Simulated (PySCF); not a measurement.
**The first ionisation energy along the noble gases**

All values are computed (PySCF 2.14, energy differences of UHF-based or UKS calculations, no spin-orbit coupling). Values in eV. The last column holds reference values (NIST; (s) semi-empirical, (t) theoretical, else measured). Unmarked ones compare directly (S terms, centres of terms, or small fine structure); those marked * lie between the lowest fine-structure levels and include a spin-orbit shift.

| element | configurations | UHF | B3LYP | SCS-MP2 (valence) | CCSD(T) (valence) | MN15 | r2SCAN | reference |
| --- | --- | --- | --- | --- | --- | --- | --- | --- |
| He (def2-TZVP, non-relativistic) | 1s2 → 1s1 | 23.450 | 24.926 | 24.322 | 24.349 | 24.875 | 24.611 | 24.587 |
| Ne (def2-TZVP, non-relativistic) | [Ne] → [He] 2s2 2p5 | 19.673 | 21.682 | 21.388 | 21.321 | 21.653 | n/a | 21.597 |
| Ar (def2-TZVP, non-relativistic) | [Ar] → [Ne] 3s2 3p5 | 14.573 | 15.783 | 15.578 | 15.538 | 15.802 | 15.779 | 15.819 |
| Xe (def2-TZVP with the def2 core potential (28 electrons), ECP) | [Xe] → [Kr] 4d10 5s2 5p5 | 11.466 | 12.432 | 12.187 | 12.199 | 12.172 | 12.425 | 12.565 |
| Rn (def2-TZVP with the def2 core potential (60 electrons), ECP) | [Rn] → [Xe] 4f14 5d10 6s2 6p5 | 10.763 | n/a | 11.438 | 11.464 | n/a | 11.671 | 10.748 * |

| method | elements | mean error (eV) | mean absolute error (eV) | largest error (eV) |
| --- | --- | --- | --- | --- |
| UHF | 4 | -1.352 | 1.352 | -1.923 |
| B3LYP | 4 | 0.064 | 0.148 | 0.338 |
| SCS-MP2 (valence) | 4 | -0.274 | 0.274 | -0.379 |
| CCSD(T) (valence) | 4 | -0.290 | 0.290 | -0.366 |
| MN15 | 4 | -0.017 | 0.189 | -0.393 |
| r2SCAN | 3 | -0.052 | 0.068 | -0.141 |

Errors include the incompleteness of the basis and the frozen core.

"Valence" correlates the outer s and p shells and, in groups 3 to 12 and the f block, the outer d or f shell, open or full, or the next shell where the ion has no valence electron left; the wider scheme adds the next inner shell.
